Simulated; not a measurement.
Basis-set extrapolation for C$_{4}$H$_{3}$ClS, SMILES `Clc1cccs1` (PBE0-D4/def2-TZVP geometry, frozen core). Multiplicity 1, RHF reference.

|  | def2-TZVPP | def2-QZVPP |
| --- | --- | --- |
| HF | -1010.301499 | -1010.331760 |
| MP2 correlation | -0.995409 | -1.070483 |
| CCSD(T) correlation | -1.082553 | not run |

Energies in hartree. Use E(X) = E(∞) + A·exp(−7.88·√X) for Hartree–Fock and E(X) = E(∞) + B·X^(−2.97) for correlation, with X = 3 and 4, and add CCSD(T) minus MP2 of the smaller set to the MP2 limit.

What is the CCSD(T) energy at the basis-set limit?

HF limit: -1010.331760 + (-0.030261) × 0.13774 = -1010.33593. MP2 limit: -1.070483 + (-0.075074) × 0.74074 = -1.12609. Higher-order term: -1.082553 − (-0.995409) = -0.08714. Total: -1011.54916 hartree, 433.5 kJ/mol below CCSD(T)/def2-TZVPP.

Wall time of a run on this molecule: PBE0-D4/def2-TZVP vibrational analysis, 99 s. It ran on one NVIDIA H100 GPU, with 2 threads (processor not recorded). Shared GPU; development build.
